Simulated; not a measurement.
A nudged elastic band was laid between two geometries of C₂H₆B (9 atoms, charge 0, multiplicity 2).

The calculation used UKS PBE-D4/def2-SVP.

```yaml
movable_images: 9
climbing_image: yes
spring: 5.0 eV/Å²
optimiser: quadratic models (default)
start_path: through a guess of the saddle point
force_threshold: 0.05 eV/Å
iteration_limit: 60
end_points: relaxed
```

Initial state:

```xyz
9
Properties=species:S:1:pos:R:3
B -0.797 0.754 -1.056
C 0.199 0.499 0.084
C 0.475 -0.812 0.725
H -1.444 -0.175 -1.512
H -0.947 1.876 -1.506
H 0.788 1.341 0.501
H -0.128 -1.638 0.302
H 1.556 -1.079 0.636
H 0.298 -0.766 1.826
```

Final state:

```xyz
9
Properties=species:S:1:pos:R:3
B -0.918 0.838 -0.880
C 0.348 0.396 -0.133
C 0.485 -0.818 0.712
H -1.930 0.159 -0.807
H -0.921 1.859 -1.543
H 1.270 1.008 -0.202
H 1.303 -1.477 0.333
H 0.810 -0.552 1.746
H -0.447 -1.412 0.774
```

(1) Which bonds break or form, and what moves?

(2) Give the energies along the band, and the barrier.

(3) What is the geometry of the highest image?

(4) What are the harmonic wavenumbers there?

Results:

(1) No bond is made or broken. The dihedral B1–C2–C3–H9 goes from -123 to 0°. The two ends are copies of one structure, up to a mirror image or an exchange of like atoms.

(2) The run converged. The highest image is number 5 of 0 to 10, 1.0 kcal/mol above the ends, which have the same energy within 2 meV. A vibrational analysis at the climbing image gives one clearly imaginary mode, 158i cm⁻¹: a first-order saddle point.

```json
{"image": "0", "path coordinate (Å)": "0.00", "energy (kcal/mol)": "0.0", "dihedral B1–C2–C3–H9 (°)": "-123"}
{"image": "1", "path coordinate (Å)": "0.29", "energy (kcal/mol)": "0.1", "dihedral B1–C2–C3–H9 (°)": "-110"}
{"image": "2", "path coordinate (Å)": "0.58", "energy (kcal/mol)": "0.3", "dihedral B1–C2–C3–H9 (°)": "-97"}
{"image": "3", "path coordinate (Å)": "0.87", "energy (kcal/mol)": "0.6", "dihedral B1–C2–C3–H9 (°)": "-85"}
{"image": "4", "path coordinate (Å)": "1.17", "energy (kcal/mol)": "0.9", "dihedral B1–C2–C3–H9 (°)": "-72"}
{"image": "5", "path coordinate (Å)": "1.46", "energy (kcal/mol)": "1.0", "dihedral B1–C2–C3–H9 (°)": "-60"}
{"image": "6", "path coordinate (Å)": "1.79", "energy (kcal/mol)": "1.0", "dihedral B1–C2–C3–H9 (°)": "-47"}
{"image": "7", "path coordinate (Å)": "2.11", "energy (kcal/mol)": "0.7", "dihedral B1–C2–C3–H9 (°)": "-34"}
{"image": "8", "path coordinate (Å)": "2.44", "energy (kcal/mol)": "0.3", "dihedral B1–C2–C3–H9 (°)": "-22"}
{"image": "9", "path coordinate (Å)": "2.77", "energy (kcal/mol)": "0.1", "dihedral B1–C2–C3–H9 (°)": "-11"}
{"image": "10", "path coordinate (Å)": "3.10", "energy (kcal/mol)": "0.0", "dihedral B1–C2–C3–H9 (°)": "0"}
```

(3) 
```xyz
9
Properties=species:S:1:pos:R:3:forces:R:3
B -0.874 0.782 -0.934 0.00 0.00 -0.01
C 0.339 0.467 -0.049 0.01 -0.02 0.02
C 0.517 -0.795 0.725 0.00 0.02 -0.03
H -1.724 -0.071 -1.131 0.00 0.00 0.01
H -0.997 1.882 -1.442 0.00 -0.01 -0.01
H 1.157 1.208 0.044 -0.01 0.00 0.01
H 0.427 -1.681 0.055 0.00 0.00 0.00
H 1.473 -0.864 1.279 0.00 0.00 0.00
H -0.318 -0.928 1.453 0.00 0.00 0.00
```

(4) 158i, 173, 328, 557, 780, 875, 899, 951, 1045, 1114, 1181, 1286, 1365, 1377, 1400, 2491, 2579, 2932, 2983, 3054, 3072 cm⁻¹.

Run time: 100 s on 1 thread of Intel(R) Xeon(R) 6975P-C (Granite Rapids), on a shared host, peak memory 0.23 GiB.
